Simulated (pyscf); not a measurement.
One four-centre exchange on the singlet surface with elements of a group swapped. ωB97M-D3(BJ)/def2-TZVP, kJ/mol, from the separated reactants. PySCF, gas phase, ωB97X-D3(BJ)/def2-SVP geometries.

| step | barrier | reaction energy | imaginary mode (i cm⁻¹) |
|---|---|---|---|
| HCl + HO–Ti(Cl)(Cl)–Cl → Cl–Ti(Cl)(Cl)–Cl + H₂O | ? | ? | 911 |
| HF + HO–Ti(F)(F)–F → F–Ti(F)(F)–F + H₂O | -3.4 | -40.6 | 710 |
| HCl + HO–Hf(Cl)(Cl)–Cl → Cl–Hf(Cl)(Cl)–Cl + H₂O | 7.1 | -11.7 | 463 |
| HCl + HO–Zr(Cl)(Cl)–Cl → Cl–Zr(Cl)(Cl)–Cl + H₂O | 10.4 | -11.2 | 523 |

**Question.** What belongs in the gaps?

**Answer.** 
- HCl + HO–Ti(Cl)(Cl)–Cl → Cl–Ti(Cl)(Cl)–Cl + H₂O, barrier: 40.4
- HCl + HO–Ti(Cl)(Cl)–Cl → Cl–Ti(Cl)(Cl)–Cl + H₂O, reaction energy: -8.1

Row 1: On the product side the descent ends in an adduct with a O–Ti contact, 32.1 kJ/mol under the separated species and 77.1 kJ/mol under the saddle at ωB97X-D3(BJ)/def2-TZVP. Row 2: On the reactant side the descent ends in an adduct with a F–Ti contact, 28.6 kJ/mol under the separated species and 22.3 kJ/mol under the saddle at ωB97X-D3(BJ)/def2-TZVP. On the product side the descent ends in an adduct with a O–Ti contact (not fully relaxed), 60.4 kJ/mol under the separated species and 93.9 kJ/mol under the saddle at ωB97X-D3(BJ)/def2-TZVP. Row 3: On the reactant side the descent ends in an adduct with a Cl–Hf contact, 24.7 kJ/mol under the separated species and 12.4 kJ/mol under the saddle at ωB97X-D3(BJ)/def2-TZVP. On the product side the descent ends in an adduct with a Hf–O contact, 72.2 kJ/mol under the separated species and 86.3 kJ/mol under the saddle at ωB97X-D3(BJ)/def2-TZVP. Row 4: On the reactant side the descent ends in an adduct with a Cl–Zr contact, 23.4 kJ/mol under the separated species and 15.2 kJ/mol under the saddle at ωB97X-D3(BJ)/def2-TZVP. On the product side the descent ends in an adduct with a O–Zr contact (not fully relaxed), 79.2 kJ/mol under the separated species and 96.5 kJ/mol under the saddle at ωB97X-D3(BJ)/def2-TZVP. In rows 3 and 4 the sign of the barrier hangs on the functional: the saddle lies above the separated reactants at ωB97M-D3(BJ) and below them at ωB97X-D3(BJ). Each row is the saddle that its search found. Elements past Kr carry the def2 core potentials, without spin-orbit coupling.
